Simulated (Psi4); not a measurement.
# B2PLYP/6-311+G(d,p) (density fitting for correlation) run of CH5BCl− (SMILES C[BH2-]Cl)

Aim: the vertical ionisation energy of CH5BCl− at B2PLYP/6-311+G** (density fitting for correlation), from 2 runs. 

The results are computed with Psi4 1.11.

## Step 1: The structure to begin with

The species is CH5BCl− (8 atoms), meant as a singlet with charge -1. SMILES: `C[BH2-]Cl`. The coordinates come from a GFN2-xTB relaxation.

Bond lengths: C1–B2 1.631 Å, B2–Cl3 1.898 Å, C1–H4 1.092 Å, C1–H5 1.092 Å, C1–H6 1.094 Å, B2–H7 1.209 Å, B2–H8 1.209 Å. Some angles: C1–B2–Cl3 107.8°, C1–B2–H7 112.7°, C1–B2–H8 112.6°, Cl3–B2–H7 105.6°, Cl3–B2–H8 105.6°, B2–C1–H4 112.4°, B2–C1–H5 112.3°, B2–C1–H6 110.4°, H7–B2–H8 111.9°, H4–C1–H5 107.1°.

## Step 2: The energy at B2PLYP/6-311+G(d,p) (density fitting for correlation)

Contents of job.py:

```python
import psi4

psi4.set_memory(1600000000)
psi4.set_num_threads(1)
psi4.set_output_file('output.dat', False)

geom = psi4.geometry("""
-1 1
C     -0.47396221     1.53674418    -0.21951059
B      0.08552900    -1.47377851     0.13570123
Cl     3.57398233    -1.86251407     0.87475422
H     -0.03412845     2.62286427     1.47975004
H      0.61837508     2.36075926    -1.76498530
H     -2.47191295     1.85374574    -0.64719340
H     -1.02287096    -2.37013230     1.92069874
H     -0.27501184    -2.66768858    -1.77919604
units bohr
symmetry c1
no_reorient
no_com
""")

psi4.set_options({
    'basis': '6-311+G**',
    'puream': True,
    'e_convergence': 1e-09,
    'd_convergence': 1e-08,
    'scf_type': 'pk',
    'dft_radial_points': 99,
    'dft_spherical_points': 590,
    'num_frozen_docc': 7,
})

e_tot, wfn = psi4.energy('b2plyp', return_wfn=True)
print(f'total energy {e_tot:.8f} hartree = {e_tot * 27.211386:.5f} eV')
```

Run with:

```bash
python job.py
```

output.dat:

```text
[...]
  Running in c1 symmetry.
[...]
  Nuclear repulsion =   89.231483681052993
[...]
  Multiplicity = 1
[...]
  Nalpha       = 17
  Nbeta        = 17
[...]
    Number of basis functions: 104
[...]
   @RKS iter   1:  -525.60130008352405   -4.34911e-01   7.05766e-03 ADIIS/DIIS
[...]
   @RKS iter  11:  -525.90899593462700   -8.41283e-12   3.59139e-09 DIIS
[...]
    Orbital Energies [Eh]
    ---------------------
    Doubly Occupied:
       1A   -102.673591     2A    -10.390945     3A     -9.670201
       4A     -7.309517     5A     -7.306370     6A     -7.306300
       7A     -6.867673     8A     -0.697463     9A     -0.597691
      10A     -0.356372    11A     -0.279136    12A     -0.277071
      13A     -0.193736    14A     -0.190504    15A     -0.179842
      16A     -0.121657    17A     -0.115509
[...]
  @RKS Final Energy:  -525.90899593462700
   => Energetics <=
    Nuclear Repulsion Energy =             89.2314836810529926
    One-Electron Energy =                -907.6162716100716352
    Two-Electron Energy =                 311.4997525267332890
    DFT Exchange-Correlation Energy =     -19.0239605323415937
    Empirical Dispersion Energy =           0.0000000000000000
    VV10 Nonlocal Energy =                  0.0000000000000000
    Total Energy =                       -525.9089959346270007
[...]
 Multipole Moments:
 ------------------------------------------------------------------------------------
     Multipole            Electronic (a.u.)      Nuclear  (a.u.)        Total (a.u.)
 ------------------------------------------------------------------------------------
 L = 1.  Multiply by 2.5417464519 to convert [e a0] to [Debye]
 Dipole X            :        -56.6024789           55.1560222           -1.4464567
 Dipole Y            :         29.4299017          -28.0116183            1.4182835
 Dipole Z            :        -13.8484423           13.4413384           -0.4071039
 Magnitude           :                                                    2.0662765
[...]
```

On the terminal:

```text
total energy -526.04733666 hartree = -14314.47713 eV
```

It took 13 s on 1 thread of Intel Xeon 6975P-C (Granite Rapids), shared host; peak memory 0.69 GiB.

## Step 3: Doublet neutral CH5BCl at the same level

Contents of job.in:

```
memory 1600 mb

molecule {
  0 2
  C
  B 1 R2
  Cl 2 R3 1 A3
  H 1 R4 2 A4 3 D4
  H 1 R5 4 A5 2 D5
  H 1 R6 4 A6 5 D6
  H 2 R7 1 A7 4 D7
  H 2 R8 7 A8 1 D8

  R2 = 1.631244
  R3 = 1.898163
  A3 = 107.82397
  R4 = 1.092286
  A4 = 112.35527
  D4 = -60.29874
  R5 = 1.092298
  A5 = 107.07097
  D5 = -123.79465
  R6 = 1.094158
  A6 = 107.18816
  D6 = -114.72864
  R7 = 1.208822
  A7 = 112.65558
  D7 = 55.78397
  R8 = 1.209288
  A8 = 111.91438
  D8 = -128.14433
  symmetry c1
}

set basis 6-311+G**
set reference uks
set puream true
set e_convergence 1e-09
set d_convergence 1e-08
set scf_type pk
set dft_radial_points 99
set dft_spherical_points 590
set num_frozen_docc 7
set maxiter 200

E, wfn = energy("b2plyp", return_wfn=True)
```

Run with:

```bash
psi4 -i job.in -o job.out -n 1
```

job.out:

```text
[...]
  Running in c1 symmetry.
[...]
  Nuclear repulsion =   89.231473488947387
[...]
  Multiplicity = 2
[...]
  Nalpha       = 17
  Nbeta        = 16
[...]
    Number of basis functions: 104
[...]
   @UKS iter   1:  -525.50032258073213   -3.33934e-01   6.56719e-03 ADIIS/DIIS
[...]
   @UKS iter  20:  -525.75569679054729   -1.33923e-10   7.22036e-09 DIIS
[...]
   @S^2 Observed:                7.605411237E-01
[...]
    Orbital Energies [Eh]
    ---------------------
    Alpha Occupied:
       1A   -102.973839     2A    -10.577251     3A     -9.967466
       4A     -7.614558     5A     -7.603607     6A     -7.600059
       7A     -7.119264     8A     -0.986454     9A     -0.791027
      10A     -0.616695    11A     -0.508477    12A     -0.486403
      13A     -0.446120    14A     -0.437699    15A     -0.422422
      16A     -0.399614    17A     -0.361236
    Alpha Virtual:
      18A      0.025561    19A      0.040237    20A      0.047658
      21A      0.052182    22A      0.091808    23A      0.094629
      24A      0.101823    25A      0.103590    26A      0.115134
[...]
  @UKS Final Energy:  -525.75569679054729
   => Energetics <=
    Nuclear Repulsion Energy =             89.2314734889473868
    One-Electron Energy =                -899.3244529407963910
    Two-Electron Energy =                 303.2095211290139787
    DFT Exchange-Correlation Energy =     -18.8722384677122506
    Empirical Dispersion Energy =           0.0000000000000000
    VV10 Nonlocal Energy =                  0.0000000000000000
    Total Energy =                       -525.7556967905472902
[...]
 Multipole Moments:
 ------------------------------------------------------------------------------------
     Multipole            Electronic (a.u.)      Nuclear  (a.u.)        Total (a.u.)
 ------------------------------------------------------------------------------------
 L = 1.  Multiply by 2.5417464519 to convert [e a0] to [Debye]
 Dipole X            :          0.0007748           -0.0001069            0.0006679
 Dipole Y            :         -5.3881005            5.3815383           -0.0065621
 Dipole Z            :          5.3042389           -5.1831660            0.1210729
 Magnitude           :                                                    0.1212524
[...]
```

It took 33 s on 1 thread of Intel Xeon 6975P-C (Granite Rapids), shared host; peak memory 0.69 GiB.

## Step 4: What came out

At B2PLYP/6-311+G** (density fitting for correlation), 7 core orbitals frozen:

| quantity | value |
| --- | --- |
| singlet CH5BCl−: total energy | -526.04734 Eh |
| singlet CH5BCl−: HOMO energy (SCF part's orbitals) | -3.14 eV |
| singlet CH5BCl−: LUMO energy (SCF part's orbitals) | 4.23 eV |
| singlet CH5BCl−: HOMO–LUMO gap (to an unbound level, set by the basis) | 7.38 eV |
| doublet neutral CH5BCl: total energy | -525.89218 Eh |
| doublet neutral CH5BCl: HOMO energy (SCF part's orbitals) (highest over α and β) | -9.53 eV |
| doublet neutral CH5BCl: LUMO energy (SCF part's orbitals) (lowest over α and β) | -5.24 eV |
| doublet neutral CH5BCl: ⟨S²⟩ | 0.761 |
| vertical ionisation energy (to the doublet neutral) | 4.222 eV |

In words: The vertical ionisation energy comes to 4.22 eV (97 kcal/mol). The negative HOMO energy of the first species, 3.14 eV, lies 1.08 eV below that difference.
